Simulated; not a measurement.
C4H5N can be A, `C/C=C\C#N`, or B, `N#CC1CC1`.

Gas-phase electronic energies from the program, PBE0-D4/def2-TZVP geometries. CBS: def2 TZ/QZ extrapolation, frozen cores. Functionals use def2-TZVPP. B3LYP here is the variant with VWN-RPA as its local correlation; programs differ in this.

A:

```xyz
10

C    -0.1870   -0.1924   -1.2719
C    -0.7501    0.2536    0.0247
C    -0.1054    0.2735    1.1934
C     1.2456   -0.1464    1.3352
N     2.3402   -0.4843    1.4627
H    -0.2324    0.6193   -2.0046
H     0.8480   -0.5219   -1.1779
H    -0.7822   -1.0142   -1.6816
H    -1.7814    0.5957    0.0230
H    -0.5954    0.6170    2.0971
```

B:

```xyz
10

N    -0.591   -2.119    1.726
C    -0.382   -1.436    0.823
C    -0.121   -0.579   -0.292
C    -0.549    0.865   -0.221
C     0.896    0.525   -0.144
H    -0.185   -1.072   -1.255
H    -0.934    1.300   -1.134
H    -1.048    1.184    0.685
H     1.390    0.610    0.815
H     1.524    0.722   -1.003
```

(1) Which isomer does CCSD(T)/CBS put lower? Give the gap. (An estimate is asked.)

(2) Give E(B) − E(A) in kcal/mol with MP2/def2-TZVPP, LDA (SPW92), B3LYP, r2SCAN-D4, HF/def2-TZVPP, B2PLYP, B3LYP-D4. (Estimate.)

(3) Does the order hold for the free energy at 298.15 K (harmonic terms from PBE0-D4)? (Estimate.)

Largest T1 diagnostic: 0.013.

## Answers

(1) The program gave: A, by 9.0 kcal/mol.

(2) The program gave: MP2/def2-TZVPP 6.4, LDA (SPW92) 5.0, B3LYP 11.0, r2SCAN-D4 8.1, HF/def2-TZVPP 10.2, B2PLYP 9.8, B3LYP-D4 11.2. None reverses the order clearly.

(3) The calculation gave: Yes: G(B) − G(A) = +10.5 kcal/mol.

From r2SCAN to r2SCAN0 (25 % exact exchange), in def2-TZVPP and without D4, E(B) − E(A) moves by −1.9 kcal/mol. At CCSD(T), def2-SVP lies −0.8 kcal/mol from the extrapolated value and def2-TZVPP −0.3 kcal/mol.

Wall times of runs on species here (10 atoms): PBE0-D4/def2-TZVPP single point (2 runs), 1.5 to 1.7 s each; B3LYP-D4/def2-TZVPP single point (2 runs), 2.3 to 2.7 s each; CCSD(T)/def2-SVP single point (2 runs), 2.3 to 2.9 s each; PBE0-D4/def2-TZVP relaxation (2 runs), 11 to 12 s each; CCSD(T)/def2-TZVPP single point (2 runs), 55 to 63 s each; PBE0-D4/def2-TZVP vibrational analysis (2 runs), 76 s each. They ran on 4 threads of AMD EPYC 7R43 or Arm Neoverse V2. The hosts were shared, and the program was a development build.
